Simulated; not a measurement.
Breaking the Al1–Cl2 bond in AlCl (multiplicity 1 held). Energies count from the point at 2.160 Å.


Restricted levels (R-, RO-) in cc, def2 and unpolarised 6-31G sets keep to the state of the molecule at rest. U- levels take the lowest unrestricted solution at each point, which mixes spins at long bonds. Left out are points that failed, MP2 points that dive below the minimum, coupled-cluster points behind a jump of the amplitudes or a sharp parting from full CI or MRCI, small-basis points behind a change of solution, and semi-empirical points at long bonds. Curves can end on different states.

Correlated levels freeze the cores.

Programs: an electronic-structure code (Gaussian orbitals).

Energies in eV.

```csv
R (Å),U-PBE/cc-pV(T+d)Z,U-wB97X-V/cc-pV(T+d)Z,R-CCSD(T)/cc-pV(T+d)Z,U-CCSD(T)/cc-pV(T+d)Z
1.728,2.25,2.17,2.25,2.25
1.944,0.40,0.34,0.37,0.37
2.160,0.00,0.00,0.00,0.00
2.376,0.20,0.25,0.25,0.25
2.592,0.62,0.72,0.73,0.73
2.916,1.34,1.52,1.54,1.54
3.240,2.02,2.25,2.29,2.29
3.780,2.89,3.24,3.29,3.29
4.320,3.48,3.98,4.03,4.03
4.968,3.87,4.58,4.67,4.74
5.832,4.09,5.00,5.06,5.04
6.913,4.21,5.19,left out,5.06
8.641,4.30,5.24,left out,5.07
```

Doubts at one or more of the structures used: a spin-contaminated determinant (U-PBE/cc-pV(T+d)Z, U-wB97X-V/cc-pV(T+d)Z, U-CCSD(T)/cc-pV(T+d)Z); T1 above 0.05 (R-CCSD(T)/cc-pV(T+d)Z, U-CCSD(T)/cc-pV(T+d)Z); a restricted determinant that unrestricted orbitals would lower (R-CCSD(T)/cc-pV(T+d)Z); the program's own flag: other amplitudes (U-CCSD(T)/cc-pV(T+d)Z).

The program is a quantum-chemistry and plane-wave code.
